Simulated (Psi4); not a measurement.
# Si2H6 (Si(SiH3)H3) at LCCD/pcseg-0

What is the energy change on altering one bond length of Si2H6 (Si(SiH3)H3) at LCCD/pcseg-0? The job is set up through a Python script.

The results are computed with Psi4 1.11.

1 further run of the same task is left out (set aside as unsound or not needed).

## (1) Starting point

Si2H6: 8 atoms, total charge 0, spin state singlet. As SMILES, `[H][Si]([H])([H])[SiH3]`. Geometry: relaxed at GFN2-xTB.

Bond lengths: Si1–Si2 2.306 Å, Si2–H3 1.466 Å, Si2–H4 1.466 Å, Si2–H5 1.466 Å, Si1–H6 1.466 Å, Si1–H7 1.465 Å, Si1–H8 1.466 Å. Some angles: Si1–Si2–H3 112.6°, Si1–Si2–H4 112.5°, Si1–Si2–H5 112.6°, Si2–Si1–H6 112.4°, Si2–Si1–H7 112.6°, Si2–Si1–H8 112.4°, H3–Si2–H4 106.2°, H3–Si2–H5 106.2°, H4–Si2–H5 106.2°, H6–Si1–H7 106.3°.

## (2) The energy at LCCD/pcseg-0

Input file h6si2.xyz:

```xyz
8
H6Si2
Si    -0.003820     0.008720    -1.153760
Si     0.003300    -0.007010     1.151760
H      0.787910     1.093190     1.720490
H      0.570390    -1.241800     1.702990
H     -1.342970     0.113550     1.719020
H      1.349220    -0.009830    -1.716900
H     -0.663510     1.194270    -1.706010
H     -0.700510    -1.151100    -1.717600
```

Input file run.py:

```python
import psi4

psi4.set_memory(1600000000)
psi4.set_num_threads(1)
psi4.set_output_file('output.dat', False)

with open('h6si2.xyz') as f:
    atoms = ''.join(f.readlines()[2:])
molecule = psi4.geometry('0 1\n' + atoms + '')

psi4.set_options({
    'reference': 'rhf',
    'scf_type': 'pk',
    'cc_type': 'conv',
})

e, wfn = psi4.energy('lccd/pcseg-0', molecule=molecule, return_wfn=True)
print(f'total energy {e:.8f} hartree = {e * 27.211386:.5f} eV')
for k, v in sorted(psi4.core.scalar_variables().items()):
    print(f'{k:45s} {v:18.10f}')
```

Started as:

```bash
python run.py
```

output.dat:

```text
[...]
  Running in c1 symmetry.
[...]
  Nuclear repulsion =   91.911215534472618
[...]
  Multiplicity = 1
[...]
  Nalpha       = 17
  Nbeta        = 17
[...]
    Number of basis functions: 38
[...]
   @RHF iter   1:  -580.49168991231363   -4.50442e-01   3.04499e-03 ADIIS/DIIS
[...]
   @RHF iter   8:  -580.50707794190589   -1.81899e-12   2.58134e-09 DIIS
[...]
    Orbital Energies [Eh]
    ---------------------
    Doubly Occupied:
       1A    -68.735295     2A    -68.735185     3A     -6.065612
       4A     -6.065440     5A     -4.270477     6A     -4.269915
       7A     -4.269245     8A     -4.269241     9A     -4.269118
      10A     -4.269116    11A     -0.795050    12A     -0.707860
      13A     -0.512397    14A     -0.512377    15A     -0.476560
      16A     -0.476517    17A     -0.428340
[...]
  @RHF Final Energy:  -580.50707794190589
   => Energetics <=
    Nuclear Repulsion Energy =             91.9112155344726176
    One-Electron Energy =                -986.5810939032340912
    Two-Electron Energy =                 314.1628004268555401
    Total Energy =                       -580.5070779419058908
[...]
 Multipole Moments:
 ------------------------------------------------------------------------------------
     Multipole            Electronic (a.u.)      Nuclear  (a.u.)        Total (a.u.)
 ------------------------------------------------------------------------------------
 L = 1.  Multiply by 2.5417464519 to convert [e a0] to [Debye]
 Dipole X            :         -0.0025678            0.0017667           -0.0008011
 Dipole Y            :          0.0080062           -0.0057905            0.0022157
 Dipole Z            :         -0.0115369            0.0067542           -0.0047828
 Magnitude           :                                                    0.0053316
[...]
      * SCS-MP2 total energy:                 -580.663660343038
[...]
      * MP2 total energy:                     -580.653194068360
[...]
```

On the terminal:

```text
total energy -580.69291346 hartree = -15801.45902 eV
CURRENT CORRELATION ENERGY                         -0.1858355212
CURRENT ENERGY                                   -580.6929134631
CURRENT REFERENCE ENERGY                         -580.5070779419
DD SOLVATION ENERGY                                 0.0000000000
HF KINETIC ENERGY                                 581.9121371156
HF POTENTIAL ENERGY                             -1162.4192150575
HF TOTAL ENERGY                                  -580.5070779419
HF VIRIAL RATIO                                     1.9975854445
LCCD CORRELATION ENERGY                            -0.1858355212
LCCD DOUBLES ENERGY                                -0.1858355219
LCCD OPPOSITE-SPIN CORRELATION ENERGY              -0.1636658710
LCCD SAME-SPIN CORRELATION ENERGY                  -0.0221696509
LCCD SINGLES ENERGY                                 0.0000000000
LCCD TOTAL ENERGY                                -580.6929134631
MP2 CORRELATION ENERGY                             -0.1461161265
MP2 DOUBLES ENERGY                                 -0.1461161265
MP2 OPPOSITE-SPIN CORRELATION ENERGY               -0.1244734911
MP2 SAME-SPIN CORRELATION ENERGY                   -0.0216426353
MP2 SINGLES ENERGY                                  0.0000000000
MP2 TOTAL ENERGY                                 -580.6531940684
NUCLEAR REPULSION ENERGY                           91.9112155345
ONE-ELECTRON ENERGY                              -986.5810939032
PCM POLARIZATION ENERGY                             0.0000000000
PE ENERGY                                           0.0000000000
SCF ITERATION ENERGY                             -580.5070779419
SCF ITERATIONS                                      8.0000000000
SCF TOTAL ENERGY                                 -580.5070779419
TWO-ELECTRON ENERGY                               314.1628004269
```

It took 2 s on 1 thread of Intel Xeon 6975P-C (Granite Rapids), shared host; peak memory 0.2 GiB.

## (3) The distorted shape

Input file job.py:

```python
import psi4

psi4.set_memory('1600 MB')
psi4.set_num_threads(1)
psi4.set_output_file('psi4.out', False)

m = psi4.geometry("""
0 1
Si
Si 1 2.305585
H 2 1.46612 1 112.6088
H 2 2.4928 3 106.20796 1 123.56879
H 2 1.465865 3 106.24025 1 -123.64705
H 1 1.46567 2 112.41251 5 175.67319
H 1 1.464821 6 106.32806 2 123.61116
H 1 1.465768 7 106.33973 6 -113.01585
""")

options = {'reference': 'rhf', 'scf_type': 'pk', 'cc_type': 'conv'}
psi4.set_options(options)

E = psi4.energy('lccd/pcseg-0')
print(f'lccd/pcseg-0 energy: {E:.10f} Eh')
```

Started as:

```bash
python job.py
```

psi4.out:

```text
[...]
  Running in c1 symmetry.
[...]
  Nuclear repulsion =   89.164393545937244
[...]
  Multiplicity = 1
[...]
  Nalpha       = 17
  Nbeta        = 17
[...]
    Number of basis functions: 38
[...]
   @RHF iter   1:  -580.38682615930122   -5.98751e-01   2.98800e-03 ADIIS/DIIS
[...]
   @RHF iter  10:  -580.40447113461903   -1.13687e-13   1.98712e-09 DIIS
[...]
    Orbital Energies [Eh]
    ---------------------
    Doubly Occupied:
       1A    -68.789242     2A    -68.747509     3A     -6.108169
       4A     -6.077714     5A     -4.313602     6A     -4.312636
       7A     -4.310672     8A     -4.282397     9A     -4.281322
      10A     -4.281309    11A     -0.796729    12A     -0.700776
      13A     -0.524586    14A     -0.507149    15A     -0.487894
      16A     -0.447408    17A     -0.356048
[...]
  @RHF Final Energy:  -580.40447113461903
   => Energetics <=
    Nuclear Repulsion Energy =             89.1643935459372443
    One-Electron Energy =                -980.4874020840973117
    Two-Electron Energy =                 310.9185374035409950
    Total Energy =                       -580.4044711346190297
[...]
 Multipole Moments:
 ------------------------------------------------------------------------------------
     Multipole            Electronic (a.u.)      Nuclear  (a.u.)        Total (a.u.)
 ------------------------------------------------------------------------------------
 L = 1.  Multiply by 2.5417464519 to convert [e a0] to [Debye]
 Dipole X            :          1.2204234           -0.6989965            0.5214268
 Dipole Y            :         -0.7045257            0.4043736           -0.3001521
 Dipole Z            :         -0.6689673            0.3389982           -0.3299691
 Magnitude           :                                                    0.6861901
[...]
      * SCS-MP2 total energy:                 -580.574017698486
[...]
      * MP2 total energy:                     -580.561533124940
[...]
```

On the terminal:

```text
lccd/pcseg-0 energy: -580.6182126318 Eh
```

Wall time 1.9 s (1 thread of Intel Xeon 6975P-C (Granite Rapids), shared host); peak memory 0.2 GiB.

## (4) What came out

At LCCD/pcseg-0:

| quantity | value |
| --- | --- |
| first shape: total energy | -580.69291 Eh |
| first shape: HOMO energy (Hartree–Fock orbitals) | -11.66 eV |
| first shape: LUMO energy (Hartree–Fock orbitals) | 3.61 eV |
| first shape: HOMO–LUMO gap (Hartree–Fock orbitals) | 15.27 eV |
| first shape: correlation energy | -185.8 mEh |
| distorted shape: total energy | -580.61821 Eh |
| distorted shape: HOMO energy (Hartree–Fock orbitals) | -9.69 eV |
| distorted shape: LUMO energy (Hartree–Fock orbitals) | 0.44 eV |
| distorted shape: HOMO–LUMO gap (Hartree–Fock orbitals) | 10.13 eV |
| distorted shape: correlation energy | -213.7 mEh |
| energy change with the Si2–H4 bond stretched from 1.466 to 2.493 Å | 2.033 eV |

One bond (distorted shape) is far stretched, which a spin-restricted single reference describes badly; a broken-symmetry solution may lie lower. With the Si2–H4 bond stretched from 1.466 to 2.493 Å the energy rises by 2.03 eV (196 kJ/mol). The first shape isn't relaxed at this level, so the change isn't measured from a minimum. A restricted reference can't describe the breaking bond well at this length.
